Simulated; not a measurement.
**C3H5F2S: single point in a Gaussian basis from a Python script**

Computed with an electronic-structure code, driven from Python. Level of theory: PBE/6-31G*.

## (1) The system

Bond lengths: C1–C2 1.526 Å, C2–S3 1.824 Å, C2–C4 1.531 Å, C4–F5 1.384 Å, C4–F6 1.385 Å, C1–H7 1.111 Å, C1–H8 1.111 Å, C2–H9 1.111 Å, S3–H10 1.408 Å, C4–H11 1.111 Å. Angles (14 of 16 angles, heavy atoms first): C1–C2–S3 109.7°, C1–C2–C4 111.0°, S3–C2–C4 110.6°, C2–C4–F5 110.1°, C2–C4–F6 110.8°, F5–C4–F6 109.2°, C1–C2–H9 108.3°, S3–C2–H9 108.4°, C4–C2–H9 108.7°, C2–C1–H7 110.4°, C2–C1–H8 111.1°, C2–S3–H10 93.3°, C2–C4–H11 109.7°, F5–C4–H11 108.4°.

The script holds or builds the structure itself.

## (2) The script

energy_c3h5f2s.py reads:

```python
# -*- coding: utf-8 -*-
"""Single point of C3H5F2S."""

from pathlib import Path

import dft as az

GEOMETRY = """
C     1.51060   -0.16390   -0.45400
C    -0.01410   -0.13150   -0.40950
S    -0.65230   -1.77770    0.04970
C    -0.51240    0.93170    0.57370
F    -0.05440    2.18110    0.19410
F    -0.07380    0.65650    1.85780
H     1.86000   -0.86290   -1.24330
H     1.93340   -0.47120    0.52640
H    -0.38830    0.11900   -1.42560
H    -1.98590   -1.43190   -0.24160
H    -1.62280    0.95090    0.57230
"""


def main():
    c3h5f2s = az.Crystal.molecule()
    for line in GEOMETRY.strip().splitlines():
        symbol, *xyz = line.split()
        c3h5f2s = c3h5f2s.atom(symbol, [float(v) for v in xyz])

    job = c3h5f2s.calculation()
    job = job.basis(gaussian="6-31G*")
    job = job.functional("PBE")
    job = job.spin("collinear", total=1).accuracy("medium")
    job = job.orbitals()
    result = job.run(threads=1, runs_dir="runs")
    summary = result.report

    print("reference energy %16.6f eV" % summary["reference_energy_ev"])
    print("total energy     %16.6f eV" % summary["free_energy_ev"])
    print("occupied orbitals outside the frozen core (up, down):", summary["n_occupied"], " frozen:", summary["n_frozen"], " virtual:", summary["n_virtual"])

    state = summary["mean_field"]["state"]
    print(f"mean field: {state['energy']['hartree']:.7f} Ha, <S^2> = {abs(state['spin_squared']):.4f}, stability: {state.get('stability', {}).get('kind')}")

    lines = Path(summary["orbitals_path"]).read_text().splitlines()
    field_of = lambda key: [line.split("=")[1].strip() for line in lines if line.startswith(key)]
    orbitals = [(27.211386 * float(e), s, float(n)) for e, s, n in zip(field_of("Ene="), field_of("Spin="), field_of("Occup="))]
    homo = max(e for e, _, n in orbitals if n > 0.5)
    lumo = min(e for e, _, n in orbitals if n < 0.5)
    for e, spin, n in sorted(orbitals):
        if homo - 10 < e < lumo + 5:
            print(f"{spin:6s} {e:10.3f} eV  occupation {n:.0f}")


if __name__ == "__main__":
    main()
```

## (3) The input behind the calls

The engine receives this input:

```yaml
crystal:
  periodic: [false, false, false]
  atoms:
    - { symbol: C, position_ang: [1.5106, -0.1639, -0.454] }
    - { symbol: C, position_ang: [-0.0141, -0.1315, -0.4095] }
    - { symbol: S, position_ang: [-0.6523, -1.7777, 0.0497] }
    - { symbol: C, position_ang: [-0.5124, 0.9317, 0.5737] }
    - { symbol: F, position_ang: [-0.0544, 2.1811, 0.1941] }
    - { symbol: F, position_ang: [-0.0738, 0.6565, 1.8578] }
    - { symbol: H, position_ang: [1.86, -0.8629, -1.2433] }
    - { symbol: H, position_ang: [1.9334, -0.4712, 0.5264] }
    - { symbol: H, position_ang: [-0.3883, 0.119, -1.4256] }
    - { symbol: H, position_ang: [-1.9859, -1.4319, -0.2416] }
    - { symbol: H, position_ang: [-1.6228, 0.9509, 0.5723] }
accuracy: medium
basis:
  gaussian:
    orbitals: "6-31G*"
hamiltonian:
  xc: pbe
magnetization:
  spin_polarized: true
  initial_magnetization: 1.0
output:
  orbitals: {}
```

## (4) Launch

On the command line:

```bash
$ python energy_c3h5f2s.py
```

Q: Estimate wall time and peak memory on 1 thread of Arm Neoverse V2, shared host.

About 6 s, with a peak of 0.22 GiB.
